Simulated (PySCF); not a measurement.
**Changing the system itself: AlO**

One physical setting of the base script is moved in each run, with the edits that it forces.

Computed with PySCF 2.14.0. Level: each script names its method and basis.

5 further runs of the same task are left out: 5 that didn't finish.

### Step 1. The system as given

AlO: 2 atoms, charge 0, spin multiplicity 2.

Bond lengths: Al1–O2 1.534 Å.

### Step 2. The base run

Contents of input.py:

```python
from pyscf import gto, scf

mol = gto.M(
    atom='Al 0 0 0; O 0 0 1.534',
    basis='cc-pvdz',
    charge=0,
    spin=1,
    verbose=3,
)
mf = scf.UHF(mol)
mf = mf.newton()
mf.kernel()
mf.nuc_grad_method().kernel()
mf.dip_moment()
print('orbital energies (hartree):', [e[max(0, n-3):n+3].round(4) for e, n in zip(mf.mo_energy, mol.nelec)])
```

Started as:

```console
python input.py
```

Its log is not repeated here.

It gives: E(SCF) = -316.719259 Eh, ⟨S²⟩ = 0.803, μ = 2.31 D, gradient on the second atom -0.1372 Eh/bohr.

The bond length is a typed value, not an optimised one.

### Step 3. Quartet

Variant 1 changes spin (2S): 1 → 3.

input.py, as its differences from that of step 2:

```diff
@@ -6,3 +6,3 @@
     charge=0,
-    spin=1,
+    spin=3,
     verbose=3,
```

Started as:

```console
python input.py
```

Log:

```text
converged SCF energy = -316.639960169888  <S^2> = 3.7547618  2S+1 = 4.0023802
--------------- SecondOrderUHF gradients ---------------
         x                y                z
0 Al    -0.0000000000    -0.0000000000     0.2115844556
1 O     0.0000000000     0.0000000000    -0.2115844556
----------------------------------------------
Dipole moment(X, Y, Z, Debye): -0.00000,  0.00000, -1.66808
orbital energies (hartree): [array([-0.5745, -0.4296, -0.2306,  0.0277,  0.1081,  0.255 ]), array([-1.2121, -0.5689, -0.5275, -0.0084,  0.0214,  0.0883])]
```

It took 1.1 s on 1 thread, shared host.

Result: E(SCF) = -316.639960 Eh (+2.1578 eV from the base), ⟨S²⟩ = 3.755, μ = 1.67 D, gradient on the second atom -0.2116 Eh/bohr.

This is not the lowest spin state: the same input with spin=1 ends 2.16 eV lower.

### Step 4. Bond 1.917 Å

Variant 2 changes bond length: 1.534 Å → 1.917 Å.

input.py, as its differences from that of step 2:

```diff
@@ -3,3 +3,3 @@
 mol = gto.M(
-    atom='Al 0 0 0; O 0 0 1.534',
+    atom='Al 0 0 0; O 0 0 1.917',
     basis='cc-pvdz',
```

Started as:

```console
python input.py
```

Log:

```text
converged SCF energy = -316.73020167817  <S^2> = 0.79410661  2S+1 = 2.0436307
--------------- SecondOrderUHF gradients ---------------
         x                y                z
0 Al    -0.0000000000     0.0000000000    -0.0515987885
1 O     0.0000000000    -0.0000000000     0.0515987885
----------------------------------------------
Dipole moment(X, Y, Z, Debye): -0.00000, -0.00000, -3.23804
orbital energies (hartree): [array([-0.4711, -0.4711, -0.3686,  0.0397,  0.0397,  0.1222]), array([-0.4161, -0.4161, -0.3841,  0.0431,  0.0431,  0.0545])]
```

Wall time 1.1 s (1 thread, shared host).

This run: E(SCF) = -316.730202 Eh (-0.2978 eV from the base), ⟨S²⟩ = 0.794, μ = 3.24 D, gradient on the second atom 0.0516 Eh/bohr.

### Step 5. Bond 1.58 Å

Variant 3 changes bond length: 1.534 Å → 1.58 Å.

input.py, as its differences from that of step 2:

```diff
@@ -3,3 +3,3 @@
 mol = gto.M(
-    atom='Al 0 0 0; O 0 0 1.534',
+    atom='Al 0 0 0; O 0 0 1.58',
     basis='cc-pvdz',
```

Started as:

```console
python input.py
```

Log:

```text
converged SCF energy = -316.729223400087  <S^2> = 0.80122919  2S+1 = 2.0505894
--------------- SecondOrderUHF gradients ---------------
         x                y                z
0 Al    -0.0000000000    -0.0000000000     0.0933562570
1 O     0.0000000000     0.0000000000    -0.0933562570
----------------------------------------------
Dipole moment(X, Y, Z, Debye):  0.00000, -0.00000, -2.14782
orbital energies (hartree): [array([-0.5221, -0.5221, -0.3533,  0.0583,  0.0583,  0.1404]), array([-0.4728, -0.4728, -0.3594,  0.0241,  0.0689,  0.0689])]
```

It took 1.1 s on 1 thread, shared host.

Result: E(SCF) = -316.729223 Eh (-0.2711 eV from the base), ⟨S²⟩ = 0.801, μ = 2.15 D, gradient on the second atom -0.0934 Eh/bohr.

### Step 6. Charge +1 (triplet)

Variant 4 changes charge: 0 → 1; spin (2S): 1 → 2.

input.py, as its differences from that of step 2:

```diff
@@ -5,4 +5,4 @@
     basis='cc-pvdz',
-    charge=0,
-    spin=1,
+    charge=1,
+    spin=2,
     verbose=3,
```

Started as:

```console
python input.py
```

Log:

```text
converged SCF energy = -316.420633605344  <S^2> = 2.0065428  2S+1 = 3.0043587
--------------- SecondOrderUHF gradients ---------------
         x                y                z
0 Al    -0.0000000000    -0.0000000000     0.1840486852
1 O     0.0000000000     0.0000000000    -0.1840486852
----------------------------------------------

WARN: System has nonzero charge 1; the dipole moment is origin-dependent.
Location of origin: [0. 0. 0.]

Dipole moment(X, Y, Z, Debye): -0.00000,  0.00000, -1.97478
orbital energies (hartree): [array([-0.896 , -0.8249, -0.6716, -0.2083, -0.1974, -0.0997]), array([-1.4696, -0.8127, -0.7765, -0.2803, -0.2441, -0.1419])]
```

It took 1 s on 1 thread, shared host.

Outcome: E(SCF) = -316.420634 Eh (+8.1260 eV from the base), ⟨S²⟩ = 2.007, gradient on the second atom -0.1840 Eh/bohr.

The dipole of an ion depends on the origin.

### Step 7. All runs together

| run | E(SCF) (hartree) | from base (eV) | gap, α spin (eV) | SCF dipole (D) |
| --- | --- | --- | --- | --- |
| base | -316.719259 | 0 | 11.30 | 2.31 |
| quartet | -316.639960 | +2.1578 | 7.03 | 1.67 |
| bond 1.917 Å | -316.730202 | -0.2978 | 11.11 | 3.24 |
| bond 1.58 Å | -316.729223 | -0.2711 | 11.20 | 2.15 |
| charge +1 (triplet) | -316.420634 | +8.1260 | 12.61 | n/a |

What this shows: The largest comparable shift of the SCF energy, +2.158 eV, comes with the run “quartet”. The quartet solution found lies 2.16 eV above the base doublet at this geometry and level. At the SCF level, going to the triplet with one electron fewer costs 8.13 eV at fixed geometry, which need not be the lowest ionisation.
